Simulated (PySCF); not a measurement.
# CH3S (SMILES C[S]): UCISD/STO-3G

What is the vertical ionisation energy of CH3S at UCISD/STO-3G? 

The results are computed with PySCF 2.14.0.

14 further runs of the same task are left out: 2 that didn't finish, 12 set aside as unsound or not needed.

**1. The molecule**

The species is CH3S (5 atoms), meant as a doublet with charge 0. SMILES: `C[S]`. The shape is that of a GFN2-xTB optimisation.

Bond lengths: C1–S2 1.793 Å, C1–H3 1.087 Å, C1–H4 1.087 Å, C1–H5 1.087 Å. Angles: S2–C1–H3 108.9°, S2–C1–H4 108.9°, S2–C1–H5 108.9°, H3–C1–H4 110.1°, H3–C1–H5 110.0°, H4–C1–H5 110.1°.

**2. A single-point energy at UCISD/STO-3G**

Contents of job.py:

```python
from pyscf import gto, ci

mol = gto.M(
    atom='''
C   -0.127110   0.029280   0.068910
S    1.417500  -0.326450  -0.769260
H   -0.250650  -0.671190   0.890940
H   -0.944870  -0.078820  -0.639560
H   -0.094870   1.047190   0.448970
''',
    spin=1,
    max_memory=1860,
    basis='sto-3g',
    verbose=3,
)

hf = mol.UHF()
hf.conv_tol = 1e-10
hf.kernel()
if not hf.converged:
    hf = hf.newton().run(hf.mo_coeff, hf.mo_occ)

cisd = ci.CISD(hf, frozen=6)
cisd.kernel()
e_tot = cisd.e_tot
print(f'total energy: {e_tot:.8f} hartree')
```

Command:

```console
$ OMP_NUM_THREADS=1 python job.py
```

What it wrote:

```text
converged SCF energy = -432.298753633041  <S^2> = 0.75354393  2S+1 = 2.0035408
E(UCISD) = -432.3829440357662  E_corr = -0.08419040272556493
total energy: -432.38294404 hartree
```

It took 1.7 s on 1 thread of Intel Xeon Platinum 8259CL at 2.50GHz (Skylake/Cascade Lake), shared host; peak memory 0.12 GiB.

**3. The singlet cation**

Contents of input.py:

```python
from pyscf import gto, ci

molecule = gto.Mole()
molecule.atom = '''
C     -0.240203     0.055331     0.130221
S      2.678687    -0.616901    -1.453691
H     -0.473660    -1.268365     1.683633
H     -1.785546    -0.148948    -1.208593
H     -0.179278     1.978902     0.848430
'''
molecule.charge = 1
molecule.basis = 'sto-3g'
molecule.spin = 0
molecule.unit = 'bohr'
molecule.verbose = 4
molecule.max_memory = 1860
molecule.build()

calc0 = molecule.RHF()
calc0.conv_tol = 1e-10
calc0.kernel()
if not calc0.converged:
    calc0 = calc0.newton().run(calc0.mo_coeff, calc0.mo_occ)

cisd = ci.CISD(calc0, frozen=6)
cisd.kernel()
etot = cisd.e_tot
print('E = %.10f Eh' % etot)
```

Command:

```console
$ OMP_NUM_THREADS=1 python input.py
```

What it wrote:

```text
PySCF version 2.14.0

[INPUT] num. atoms = 5
[INPUT] num. electrons = 24
[INPUT] charge = 1
[INPUT] spin (= nelec alpha-beta = 2S) = 0
[INPUT] symmetry False subgroup None
[INPUT] Mole.unit = bohr
[INPUT] Symbol           X                Y                Z      unit          X                Y                Z       unit  Magmom
[INPUT]  1 C     -0.127109953595   0.029279904257   0.068909985583 AA   -0.240203000000   0.055331000000   0.130221000000 Bohr   0.0
[INPUT]  2 S      1.417500115588  -0.326449950594  -0.769260148920 AA    2.678687000000  -0.616901000000  -1.453691000000 Bohr   0.0
[INPUT]  3 H     -0.250650077724  -0.671189853129   0.890940215153 AA   -0.473660000000  -1.268365000000   1.683633000000 Bohr   0.0
[INPUT]  4 H     -0.944870252249  -0.078819887212  -0.639559872877 AA   -1.785546000000  -0.148948000000  -1.208593000000 Bohr   0.0
[INPUT]  5 H     -0.094869832019   1.047189841044   0.448969821061 AA   -0.179278000000   1.978902000000   0.848430000000 Bohr   0.0

nuclear repulsion = 48.6636992087128
number of shells = 11
number of NR pGTOs = 51
number of NR cGTOs = 17
basis = sto-3g
ecp = {}

******** <class 'pyscf.scf.hf.RHF'> ********
method = RHF
initial guess = minao
damping factor = 0
level_shift factor = 0
DIIS = <class 'pyscf.scf.diis.CDIIS'>
diis_start_cycle = 1
diis_space = 8
diis_damp = 0
SCF conv_tol = 1e-10
SCF conv_tol_grad = None
SCF max_cycles = 50
direct_scf = True
direct_scf_tol = 1e-13
Set gradient conv threshold to 1e-05
Initial guess from minao.
init E= -431.949947104912

WARN: HOMO -0.199716652285881 == LUMO -0.199705159643128

cycle= 1 E= -431.98086959673  delta_E= -0.0309  |g|= 0.214  |ddm|= 2.83
  HOMO = -0.628430671553067  LUMO = -0.263369568031845  gap/eV = 9.93382
cycle= 2 E= -432.002797278649  delta_E= -0.0219  |g|= 0.0873  |ddm|= 0.391
  HOMO = -0.640848238840923  LUMO = -0.26945289148358  gap/eV = 10.10618
cycle= 3 E= -432.006194671516  delta_E= -0.0034  |g|= 0.0283  |ddm|= 0.136
  HOMO = -0.64074230384925  LUMO = -0.262699520846919  gap/eV = 10.28707
cycle= 4 E= -432.00713934194  delta_E= -0.000945  |g|= 0.00567  |ddm|= 0.0923
  HOMO = -0.639016524214246  LUMO = -0.261165690947807  gap/eV = 10.28184
cycle= 5 E= -432.007178349393  delta_E= -3.9e-05  |g|= 0.000798  |ddm|= 0.0195
  HOMO = -0.639461302683786  LUMO = -0.261342650956781  gap/eV = 10.28913
cycle= 6 E= -432.007178959749  delta_E= -6.1e-07  |g|= 5.87e-05  |ddm|= 0.00277
  HOMO = -0.639444788052863  LUMO = -0.261321259152984  gap/eV = 10.28927
cycle= 7 E= -432.007178961879  delta_E= -2.13e-09  |g|= 9.85e-06  |ddm|= 0.000136
  HOMO = -0.639445212699853  LUMO = -0.261321140688491  gap/eV = 10.28928
cycle= 8 E= -432.007178962039  delta_E= -1.6e-10  |g|= 5.91e-06  |ddm|= 3.36e-05
  HOMO = -0.63944556538816  LUMO = -0.26132179450571  gap/eV = 10.28927
cycle= 9 E= -432.007178962166  delta_E= -1.27e-10  |g|= 2.52e-06  |ddm|= 5.07e-05
  HOMO = -0.639445434379148  LUMO = -0.261321479330769  gap/eV = 10.28928
cycle= 10 E= -432.007178962193  delta_E= -2.75e-11  |g|= 2.19e-06  |ddm|= 2.14e-05
  HOMO = -0.639445379915873  LUMO = -0.261321453084226  gap/eV = 10.28928
Extra cycle  E= -432.007178962206  delta_E= -1.29e-11  |g|= 2.19e-06  |ddm|= 9.59e-06
converged SCF energy = -432.007178962206

******** <class 'pyscf.ci.cisd.RCISD'> ********
CISD nocc = 6, nmo = 11
frozen orbitals 6
max_cycle = 50
direct = 0
conv_tol = 1e-09
max_cycle = 50
max_space = 12
lindep = 0
nroots = 1
Init t2, MP2 energy = -0.0744844088603969
RCISD converged
E(RCISD) = -432.1065999472993  E_corr = -0.09942098509299349
E = -432.1065999473 Eh
```

Run time: 0.93 s. Hardware: 1 thread of Intel Xeon Platinum 8259CL at 2.50GHz (Skylake/Cascade Lake), shared host; peak memory 0.12 GiB.

**4. Summary of results**

At UCISD/STO-3G, 6 core orbitals frozen:

| quantity | value |
| --- | --- |
| doublet CH3S: total energy | -432.38294 Eh |
| doublet CH3S: dipole moment (Hartree–Fock density) | 0.69 D |
| doublet CH3S: HOMO energy (Hartree–Fock orbitals) (highest over α and β) | -6.08 eV |
| doublet CH3S: LUMO energy (Hartree–Fock orbitals) (lowest over α and β) | 6.19 eV |
| doublet CH3S: correlation energy (6 core orbitals frozen) | -84.2 mEh |
| doublet CH3S: ⟨S²⟩ of the reference determinant | 0.754 |
| singlet cation: total energy | -432.10660 Eh |
| singlet cation: HOMO energy (Hartree–Fock orbitals) | -17.40 eV |
| singlet cation: LUMO energy (Hartree–Fock orbitals) | -7.11 eV |
| singlet cation: HOMO–LUMO gap (Hartree–Fock orbitals) | 10.29 eV |
| singlet cation: correlation energy (6 core orbitals frozen) | -99.4 mEh |
| vertical ionisation energy (to the singlet cation) | 7.520 eV |

Removing an electron at fixed nuclei costs 7.52 eV (726 kJ/mol). Only the singlet of the ionised species was computed; a triplet could lie lower. In a minimal basis such a difference can be off by several eV, whatever the method. Mulliken charges (doublet CH3S) of the mean-field density run from -0.29 on C1 to +0.09 on S2; they depend strongly on the basis.
